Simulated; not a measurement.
Job for the program: R-CCSD(T)/cc-pVTZ on C2H4O (SMILES CC=O), a point of a torsion scan.

Input:
```yaml
crystal:
  periodic: [false, false, false]
  atoms:
    - {symbol: C, position_ang: [-0.63544677, -0.03031990, -0.11400789]}
    - {symbol: C, position_ang: [0.81901278, 0.06497989, 0.21939199]}
    - {symbol: O, position_ang: [1.28889965, -0.00132347, 1.31867981]}
    - {symbol: H, position_ang: [-0.94890749, 0.88886284, -0.60595762]}
    - {symbol: H, position_ang: [-1.22783509, -0.18988494, 0.78288601]}
    - {symbol: H, position_ang: [-0.79090236, -0.84906821, -0.81416562]}
    - {symbol: H, position_ang: [1.46589465, 0.21138596, -0.66966935]}
basis:
  gaussian:
    orbitals: cc-pVTZ
magnetization: {spin_polarized: false}
correlation: {method: ccsd_t, electrons: outside_noble_gas}
scf: {lower_state_search: off}
```

The head of its log:

```
WARN dft: RAYON_NUM_THREADS=1 ignored (pool sized by the plan → 1); use --threads N
Functional definition: HF
these checks for a lower state are left out or cut short: stability, starts, cluster_reference, orbital_swaps, neighbouring_geometries, increment
integrals: 0.33 GiB planned
834 factors; integrals over basis functions are off by at most 8.7e-4 eV
mean field: 0.27 GiB planned
mean field evaluation 1: about -4159.8061 eV, gradient 3.6e1 eV
mean field evaluation 2: about -4159.8068 eV, gradient 3.6e1 eV
mean field evaluation 4: about -4162.6023 eV, gradient 4.1e0 eV
mean field evaluation 8: about -4162.6675 eV, gradient 1.8e-1 eV
mean field -4162.66772493 eV, -152.9752173338 hartree, gradient 5.2e-6 eV, S^2 0.000000; 0 other end points of the search recorded, 0 dependent functions left out
3 core orbitals not correlated
reference -4162.66772493 eV, -152.9752173338 hartree; 9, 9 occupied and 134, 134 virtual orbitals, 834 factors
```

Question: Give the final energy of this run.

Answer: -153.5858 hartree (reference determinant -152.9752, T1 diagnostic 0.014).
